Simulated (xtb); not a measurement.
# singlet O2F+ at GFN2-xTB

We compute energy and gradient of singlet O2F+. 

Program for the calculation: xtb 6.7.1.

7 further runs of the same task are left out: 7 set aside as unsound or not needed.

## Step 1: Starting point

O2F+ has 3 atoms, charge +1, and is taken as a singlet. As SMILES of the parent species, `[O]OF`. Geometry: relaxed at PBE0-D4/def2-TZVP. That shape belongs to the parent species and isn't relaxed for this state.

Bond lengths: O1–O2 1.181 Å. A long bond or contact: O2–F3 1.573 Å.

## Step 2: Energy and gradient at GFN2-xTB

File in.coord:

```
$coord angs
     0.9334000    -0.2954400     0.4822400  O
     0.1332700     0.4978700     0.1279300  O
    -1.0666500    -0.2024300    -0.6101600  F
$end
```

On the command line:

```bash
$ xtb in.coord --grad --gfn 2 --chrg 1 -P 1 > out.txt 2> xtb.err
```

The program printed:

```text
* xtb version 6.7.1
   ID    Z sym.   atoms
    1    8 O      1, 2
    2    9 F      3

           -------------------------------------------------
          |                Calculation Setup                |
           -------------------------------------------------

          program call               : xtb in.coord --grad --gfn 2 --chrg 1 -P 1
          coordinate file            : in.coord
          omp threads                :                     1

           -------------------------------------------------
          |                 G F N 2 - x T B                 |
           -------------------------------------------------

      * Hamiltonian:
        H0-scaling (s, p, d)           1.850000    2.230000    2.230000
        zeta-weighting                 0.500000
      * Dispersion:
        s8                             2.700000
        a1                             0.520000
        a2                             5.000000
        s9                             5.000000
      * Repulsion:
        kExp                           1.500000    1.000000
        rExp                           1.000000
      * Coulomb:
        alpha                          2.000000
        third order                    shell-resolved
        anisotropic                    true
        a3                             3.000000
        a5                             4.000000
        cn-shift                       1.200000
        cn-exp                         4.000000
        max-rad                        5.000000

          ...................................................
          :                      SETUP                      :
          :.................................................:
          :  # basis functions                  12          :
          :  # atomic orbitals                  12          :
          :  # shells                            6          :
          :  # electrons                        18          :
          :  max. iterations                   250          :
          :  Hamiltonian                  GFN2-xTB          :
          :  restarted?                      false          :
          :  GBSA solvation                  false          :
          :  PC potential                    false          :
          :  electronic temp.          300.0000000     K    :
          :  accuracy                    1.0000000          :
          :  -> integral cutoff          0.2500000E+02      :
          :  -> integral neglect         0.1000000E-07      :
          :  -> SCF convergence          0.1000000E-05 Eh   :
          :  -> wf. convergence          0.1000000E-03 e    :
          :  Broyden damping             0.4000000          :
          :  net charge                          1          :
          :  unpaired electrons                  0          :
          ...................................................

 iter      E             dE          RMSdq      gap      omega  full diag
   1    -11.8472330 -0.118472E+02  0.742E+00    3.45       0.0  T
   2    -11.4129514  0.434282E+00  0.123E+01    0.50       1.0  T
   3    -11.9456313 -0.532680E+00  0.393E+00    2.48       1.0  T
   4    -11.9868191 -0.411879E-01  0.139E+00    1.51       1.0  T
   5    -11.9863920  0.427114E-03  0.817E-01    1.47       1.0  T
   6    -11.9869168 -0.524778E-03  0.561E-01    1.75       1.0  T
   7    -11.9879762 -0.105944E-02  0.832E-02    1.61       1.0  T
   8    -11.9879908 -0.145195E-04  0.343E-02    1.62       1.7  T
   9    -11.9879934 -0.264496E-05  0.165E-02    1.62       3.5  T
  10    -11.9879942 -0.779928E-06  0.295E-03    1.63      19.5  T
  11    -11.9879942 -0.120286E-07  0.167E-03    1.63      34.6  T
  12    -11.9879942 -0.778381E-08  0.348E-04    1.63     165.8  T
  13    -11.9879942 -0.325056E-09  0.856E-05    1.63     674.5  T

   *** convergence criteria satisfied after 13 iterations ***

         #    Occupation            Energy/Eh            Energy/eV
      -------------------------------------------------------------
         1        2.0000           -1.2531339             -34.0995
       ...           ...                  ...                  ...
         3        2.0000           -1.1146927             -30.3323
         4        2.0000           -1.0778717             -29.3304
         5        2.0000           -1.0561642             -28.7397
         6        2.0000           -1.0162925             -27.6547
         7        2.0000           -0.8864863             -24.1225
         8        2.0000           -0.8774562             -23.8768
         9        2.0000           -0.8705212             -23.6881 (HOMO)
        10                         -0.8107751             -22.0623 (LUMO)
        11                         -0.7149878             -19.4558
        12                         -0.1826515              -4.9702
      -------------------------------------------------------------
                  HL-Gap            0.0597461 Eh            1.6258 eV
             Fermi-level           -0.8406481 Eh          -22.8752 eV

 SCC (total)                   0 d,  0 h,  0 min,  0.003 sec
 SCC setup                      ...        0 min,  0.000 sec (  3.069%)
 Dispersion                     ...        0 min,  0.000 sec (  0.894%)
 classical contributions        ...        0 min,  0.000 sec (  0.568%)
 integral evaluation            ...        0 min,  0.000 sec (  9.853%)
 iterations                     ...        0 min,  0.002 sec ( 66.980%)
 molecular gradient             ...        0 min,  0.000 sec ( 14.510%)
 printout                       ...        0 min,  0.000 sec (  3.263%)

         :::::::::::::::::::::::::::::::::::::::::::::::::::::
         ::                     SUMMARY                     ::
         :::::::::::::::::::::::::::::::::::::::::::::::::::::
         :: total energy             -11.976935422959 Eh    ::
         :: gradient norm              0.170619414881 Eh/a0 ::
         :: HOMO-LUMO gap              1.625774151604 eV    ::
         ::.................................................::
         :: SCC energy               -11.987994198589 Eh    ::
         :: -> isotropic ES            0.188251675905 Eh    ::
         :: -> anisotropic ES          0.014546556491 Eh    ::
         :: -> anisotropic XC         -0.008431351020 Eh    ::
         :: -> dispersion             -0.000375364065 Eh    ::
         :: repulsion energy           0.011058775629 Eh    ::
         :: add. restraining           0.000000000000 Eh    ::
         :: total charge               1.000000000000 e     ::
         :::::::::::::::::::::::::::::::::::::::::::::::::::::

           -------------------------------------------------
          |                Property Printout                |
           -------------------------------------------------

    * Orbital Energies and Occupations

         #    Occupation            Energy/Eh            Energy/eV
      -------------------------------------------------------------
         1        2.0000           -1.2531339             -34.0995
         2        2.0000           -1.1902892             -32.3894
         3        2.0000           -1.1146927             -30.3323
         4        2.0000           -1.0778717             -29.3304
         5        2.0000           -1.0561642             -28.7397
         6        2.0000           -1.0162925             -27.6547
         7        2.0000           -0.8864863             -24.1225
         8        2.0000           -0.8774562             -23.8768
         9        2.0000           -0.8705212             -23.6881 (HOMO)
        10                         -0.8107751             -22.0623 (LUMO)
        11                         -0.7149878             -19.4558
        12                         -0.1826515              -4.9702
      -------------------------------------------------------------
                  HL-Gap            0.0597461 Eh            1.6258 eV
             Fermi-level           -0.8406481 Eh          -22.8752 eV

     #   Z          covCN         q      C6AA      α(0)
     1   8 O        0.980     0.369    10.954     4.439
     2   8 O        1.679     0.521     9.243     4.104
     3   9 F        0.700     0.110     8.490     3.440

 Mol. C6AA /au·bohr⁶  :         85.610195
 Mol. C8AA /au·bohr⁸  :       1642.799740
 Mol. α(0) /au        :         11.984209

Wiberg/Mayer (AO) data.
largest (>0.10) Wiberg bond orders for each atom

 ---------------------------------------------------------------------------
     #   Z sym  total        # sym  WBO       # sym  WBO       # sym  WBO
 ---------------------------------------------------------------------------
     1   8 O    2.563 --     2 O    2.022     3 F    0.541
     2   8 O    2.907 --     1 O    2.022     3 F    0.885
     3   9 F    1.426 --     2 O    0.885     1 O    0.541
 ---------------------------------------------------------------------------

Topologies differ in total number of bonds
Writing topology from bond orders to xtbtopo.mol

molecular dipole:
                 x           y           z       tot (Debye)
 q only:        0.560       0.242       0.335
   full:        0.606       0.299       0.367       1.953
molecular quadrupole (traceless):
                xx          xy          yy          xz          yz          zz
 q only:        1.090      -0.232      -0.463       1.321      -0.031      -0.627
  q+dip:        0.427       0.073      -0.297       0.457       0.050      -0.130
   full:        0.492       0.429      -0.821       0.207       0.124       0.329

           -------------------------------------------------
          | TOTAL ENERGY              -11.976935422959 Eh   |
          | GRADIENT NORM               0.170619414881 Eh/α |
          | HOMO-LUMO GAP               1.625774151604 eV   |
           -------------------------------------------------

------------------------------------------------------------------------
------------------------------------------------------------------------
 total:
 * wall-time:     0 d,  0 h,  0 min,  0.016 sec
 *  cpu-time:     0 d,  0 h,  0 min,  0.016 sec
 * ratio c/w:     1.000 speedup
 SCF:
 * wall-time:     0 d,  0 h,  0 min,  0.003 sec
 *  cpu-time:     0 d,  0 h,  0 min,  0.003 sec
 * ratio c/w:     1.000 speedup
```

Standard error:

```text
normal termination of xtb
```

It took 0.047 s on 1 thread of AMD EPYC 7R43 (Zen 3), shared host.

## Step 3: What came out

At GFN2-xTB:

```
                      quantity         value
                  total energy  -11.97694 Eh
                   HOMO energy     -23.69 eV
                   LUMO energy     -22.06 eV
                 HOMO–LUMO gap       1.63 eV
             dispersion energy  -0.99 kJ/mol
      largest force on an atom    6.236 eV/Å
mean polarisability (D4 model)    12.0 bohr³
```

Mulliken charges run from +0.11 on F3 to +0.52 on O2.
